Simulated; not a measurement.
# C3H6FN, SMILES N=CCCF: vertical energies of changing the electron count

Computed with the DFT code, driven from Python.

Notebook, run cell by cell (the value of a cell's last expression is shown):

**Cell 1**
```python
import dft as az
```

**Cell 2**
```python
def energy(molecule, charge=0, unpaired=0):
    calc = (
        molecule.calculation()
        .basis(gaussian="def2-SVPD")
        .functional("b3lyp")
    )
    if charge:
        calc = calc.charge(charge)
    if unpaired:
        calc = calc.spin("collinear", total=unpaired)
    report = calc.run(threads=1).report
    if report["published_state_doubts"]:
        print("  doubts:", report["published_state_doubts"])
    return report["free_energy_ev"]
```

**Cell 3**
```python
GEOMETRY = """
N     2.14690    0.35170    0.36650
C     1.12780   -0.43560    0.28030
C    -0.06710   -0.14320   -0.57440
C    -1.26600    0.11470    0.31070
F    -2.35030    0.33550   -0.47930
H     2.03550    1.17930   -0.23050
H     1.11650   -1.36780    0.87010
H     0.11850    0.71760   -1.22410
H    -0.25570   -1.00830   -1.21820
H    -1.11970    0.99660    0.94210
H    -1.48630   -0.74070    0.95690
"""
```

**Cell 4**
```python
c3h6fn = az.Crystal.molecule()
for line in GEOMETRY.strip().splitlines():
    symbol, *xyz = line.split()
    c3h6fn = c3h6fn.atom(symbol, [float(v) for v in xyz])
```

**Cell 5**
```python
# total-energy differences at one geometry
parent = energy(c3h6fn, 0, 0)
cation = energy(c3h6fn, 1, 1)
print(f"E(N)   = {parent:.5f} eV")
print(f"E(N-1) = {cation:.5f} eV  (1 unpaired)")
print(f"vertical ionisation energy {cation - parent:.3f} eV")
anion = energy(c3h6fn, -1, 1)
print(f"E(N+1) = {anion:.5f} eV  (1 unpaired)")
print(f"vertical electron affinity {parent - anion:.3f} eV" + ("" if anion < parent else " (unbound in this basis)"))
print(f"fundamental gap IP - EA = {cation + anion - 2 * parent:.3f} eV")
```
Output:
```text
E(N)   = -7410.02945 eV
E(N-1) = -7399.88253 eV  (1 unpaired)
vertical ionisation energy 10.147 eV
E(N+1) = -7408.68638 eV  (1 unpaired)
vertical electron affinity -1.343 eV (unbound in this basis)
fundamental gap IP - EA = 11.490 eV
```

At this unrelaxed geometry removing an electron costs 10.15 eV and an added one is unbound in this basis (by 1.34 eV).

What to keep in mind:
- Total energies depend on the basis set; only differences at equal settings carry meaning.
- The geometry is a force-field or estimated start, not a minimum of this method, and the basis set is short of its limit. All parts are taken at fixed geometry, without zero-point energy. At an unrelaxed start these energies can be a whole eV from those at the minimum, and a small affinity can change sign.
- b3lyp holds the VWN-RPA fit, as in Gaussian; the form of ORCA and Turbomole is b3lyp5.
- A negative electron affinity means that the anion is unbound here; its size hangs on the basis and tends to about zero as the basis grows, and so does its part in any gap built on it.
- Finished in 56 s on 1 thread of Arm Neoverse V1 (shared host), peak memory 0.51 GiB.
